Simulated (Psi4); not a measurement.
# BHF2 (SMILES FBF) at TPSS/def2-TZVPP

Aim: the vertical singlet–triplet gap of BHF2 at TPSS/def2-TZVPP, from 2 runs. 

The results are computed with Psi4 1.11.

2 further runs of the same task are left out: 2 set aside as unsound or not needed.

## (1) Starting point

BHF2 has 4 atoms, charge 0, and is taken as a singlet. SMILES: `FBF`. The shape is that of a PBE0-D4/def2-TZVP optimisation.

Bond lengths: F1–B2 1.313 Å, B2–F3 1.313 Å, B2–H4 1.191 Å. Angles: F1–B2–F3 118.1°, F1–B2–H4 121.0°, F3–B2–H4 121.0°.

## (2) Energy and forces at TPSS/def2-TZVPP

File input.dat:

```
memory 1.6 GB

molecule {
  0 1
  F      2.18131087     0.86341587    -0.68389188
  B     -0.00359048    -0.05858151     0.04762110
  F     -2.07000600     0.99909820    -0.82940080
  H     -0.10771439    -1.80393256     1.46567158
  units au
  symmetry c1
}

set globals {
  basis                def2-TZVPP
  puream               true
  e_convergence        1e-09
  d_convergence        1e-08
  scf_type             pk
  dft_radial_points    99
  dft_spherical_points 590
}

result, w = gradient("tpss", return_wfn=True)
oeprop(w, "WIBERG_LOWDIN_INDICES", "MULLIKEN_CHARGES", "DIPOLE")
```

Command:

```bash
$ psi4 -i input.dat -o output.dat -n 1
```

output.dat:

```text
[...]
  Running in c1 symmetry.
[...]
  Nuclear repulsion =   61.888554693034997
[...]
  Multiplicity = 1
[...]
  Nalpha       = 12
  Nbeta        = 12
[...]
    Number of basis functions: 107
[...]
   @RKS iter   1:  -225.28080672380963   -4.25504e-01   4.90657e-03 DIIS/ADIIS
[...]
   @RKS iter  10:  -225.36713132104637   -2.24532e-12   1.27454e-09 DIIS
[...]
    Orbital Energies [Eh]
    ---------------------
    Doubly Occupied:
       1A    -24.435810     2A    -24.435775     3A     -6.693844
       4A     -1.173703     5A     -1.145876     6A     -0.535809
       7A     -0.486687     8A     -0.467568     9A     -0.447319
      10A     -0.395658    11A     -0.376493    12A     -0.342821
[...]
  @RKS Final Energy:  -225.36713132104637
   => Energetics <=
    Nuclear Repulsion Energy =             61.8885546930349975
    One-Electron Energy =                -435.2345664082710073
    Two-Electron Energy =                 173.4316467712486087
    DFT Exchange-Correlation Energy =     -25.4527663770589783
    Empirical Dispersion Energy =           0.0000000000000000
    VV10 Nonlocal Energy =                  0.0000000000000000
    Total Energy =                       -225.3671313210463722
[...]
  -Total Gradient:
     Atom            X                  Y                   Z
    ------   -----------------  -----------------  -----------------
       1       -0.010460300801    -0.004195639464     0.003323108869
       2        0.000505519018     0.009774154977    -0.007937838563
       3        0.009992249264    -0.004879968610     0.004048807853
       4       -0.000039626861    -0.000734247608     0.000594957023
[...]
 Multipole Moments:
 ------------------------------------------------------------------------------------
     Multipole            Electronic (a.u.)      Nuclear  (a.u.)        Total (a.u.)
 ------------------------------------------------------------------------------------
 L = 1.  Multiply by 2.5417464519 to convert [e a0] to [Debye]
 Dipole X            :          0.0529335           -0.0675938           -0.0146603
 Dipole Y            :          0.8904948           -1.1322755           -0.2417807
 Dipole Z            :         -0.7234905            0.9199550            0.1964644
 Magnitude           :                                                    0.3118832
[...]
  Mulliken Charges: (a.u.)
   Center  Symbol    Alpha    Beta     Spin     Total
       1     F     4.61138  4.61138  0.00000 -0.22276
       2     B     2.24091  2.24091  0.00000  0.51818
       3     F     4.61133  4.61133  0.00000 -0.22267
       4     H     0.53638  0.53638  0.00000 -0.07276
   Total alpha = 12.00000, Total beta = 12.00000, Total charge =  0.00000
  Wiberg Bond Indices using Orthogonal Lowdin Orbitals:
[...]
```

It took 20 s on 1 thread of AMD EPYC 9R45 (Zen 5), shared host; peak memory 0.6 GiB.

## (3) The triplet, same level

File calc.inp:

```
memory 1600 MB

molecule geom {
  0 3
  F      1.154300     0.456900    -0.361900
  B     -0.001900    -0.031000     0.025200
  F     -1.095400     0.528700    -0.438900
  H     -0.057000    -0.954600     0.775600
  units angstrom
  symmetry c1
  no_reorient
  no_com
}

set reference uks
set puream true
set e_convergence 1e-09
set d_convergence 1e-08
set scf_type pk
set dft_radial_points 99
set dft_spherical_points 590
set maxiter 200

E, wfn = gradient('tpss/def2-TZVPP', return_wfn=True)
oeprop(wfn, 'LOWDIN_CHARGES', 'MULLIKEN_CHARGES', 'WIBERG_LOWDIN_INDICES', title='TPSS')
print_variables()
```

Command:

```bash
$ psi4 -i calc.inp -o calc.out -n 1
```

calc.out, shortened:

```text
[...]
  Running in c1 symmetry.
[...]
  Nuclear repulsion =   61.888554759542060
[...]
  Multiplicity = 3
[...]
  Nalpha       = 13
  Nbeta        = 11
[...]
    Number of basis functions: 107
[...]
   @UKS iter   1:  -225.01016651682352   -1.54864e-01   4.12877e-03 DIIS/ADIIS
[...]
   @UKS iter  13:  -225.09246172146337   -8.52651e-14   1.16854e-09 DIIS
[...]
   @S^2 Observed:                2.003192409E+00
[...]
  @UKS Final Energy:  -225.09246172146337
   => Energetics <=
    Nuclear Repulsion Energy =             61.8885547595420604
    One-Electron Energy =                -434.7197188246631185
    Two-Electron Energy =                 173.1306363335066862
    DFT Exchange-Correlation Energy =     -25.3919339898489831
    Empirical Dispersion Energy =           0.0000000000000000
    VV10 Nonlocal Energy =                  0.0000000000000000
    Total Energy =                       -225.0924617214633656
[...]
 Multipole Moments:
 ------------------------------------------------------------------------------------
     Multipole            Electronic (a.u.)      Nuclear  (a.u.)        Total (a.u.)
 ------------------------------------------------------------------------------------
 L = 1.  Multiply by 2.5417464519 to convert [e a0] to [Debye]
 Dipole X            :         -0.9002388            0.8760770           -0.0241617
 Dipole Y            :        -15.0695004           14.6657865           -0.4037139
 Dipole Z            :         12.2438080          -11.9158571            0.3279509
 Magnitude           :                                                    0.5206923
[...]
  -Total Gradient:
     Atom            X                  Y                   Z
    ------   -----------------  -----------------  -----------------
       1       -0.064497163301    -0.004413754365     0.003057487726
       2       -0.001278653415    -0.020226891563     0.016423196898
       3        0.063798968389    -0.008547026768     0.007480079079
       4        0.001974695586     0.033152057617    -0.026931798314
[...]
  Mulliken Charges: (a.u.)
   Center  Symbol    Alpha    Beta     Spin     Total
       1     F     4.68216  4.44504  0.23712 -0.12720
       2     B     3.00884  1.94950  1.05933  0.04166
       3     F     4.68210  4.44506  0.23704 -0.12715
       4     H     0.62690  0.16040  0.46650  0.21269
   Total alpha = 13.00000, Total beta = 11.00000, Total charge = -0.00000
[...]
```

Wall time 37 s (1 thread of AMD EPYC 9R45 (Zen 5), shared host); peak memory 0.6 GiB.

## (4) What came out

Level: TPSS/def2-TZVPP.

| quantity | value |
| --- | --- |
| singlet: total energy | -225.36713 Eh |
| singlet: dipole moment | 0.79 D |
| singlet: HOMO energy | -9.33 eV |
| singlet: LUMO energy | -1.13 eV |
| singlet: HOMO–LUMO gap | 8.20 eV |
| singlet: largest force on an atom | 0.648 eV/Å |
| triplet: total energy | -225.09246 Eh |
| triplet: dipole moment | 1.32 D |
| triplet: HOMO energy (highest over α and β) | -2.37 eV |
| triplet: ⟨S²⟩ | 2.003 |
| triplet: largest force on an atom | 3.332 eV/Å |
| vertical energy of the triplet above the singlet | 7.474 eV |

**Reading.** At this shape the triplet lies 7.47 eV (721 kJ/mol) above the singlet. The largest force (singlet) is 0.65 eV/Å: the shape isn't a stationary point for this species at this level.
